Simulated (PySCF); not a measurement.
Consider 2,2-difluoroethanol, `OCC(F)F` (C2H4F2O). Optimised structure (Å), atoms numbered from 1:
```
O     1.3230   -0.9159    0.0340
C     0.0659   -0.5511   -0.4408
C    -0.5583    0.5181    0.4257
F     0.2567    1.6070    0.4225
F    -1.7524    0.8864   -0.0795
H     1.8794   -0.1285    0.0137
H     0.0796   -0.1639   -1.4791
H    -0.5797   -1.4420   -0.4255
H    -0.6899    0.2000    1.4747
```

Level of theory: M06-2X/def2-TZVP single points in PySCF, grid level 3; every species was optimised with PBE0-D3(BJ)/def2-SVP. Thermal corrections: PBE0-D3(BJ)/def2-SVP frequencies, unscaled, ideal gas at 298.15 K and 1 bar, quasi-RRHO entropy.

Task: Rank these bonds by dissociation enthalpy, weakest first.
A. C3–F4
B. O1–H
C. C2–H
D. C2–C3
E. C3–H

Result: D (384 kJ/mol), C (396 kJ/mol), E (423 kJ/mol), B (469 kJ/mol), A (512 kJ/mol).

Task: For C3–F4, what are ΔE (electronic) and ΔG(298 K) of the homolysis?

Result: ΔE = 526 and ΔG = 467 kJ/mol, beside ΔH = 512 kJ/mol. The radicals are `OC[CH]F` and F•.

Timing: the PySCF run behind this (9 atoms in its input) needed 31 min on one thread of Arm Neoverse N1, with a peak memory of 0.45 GiB. The host was shared with other jobs.
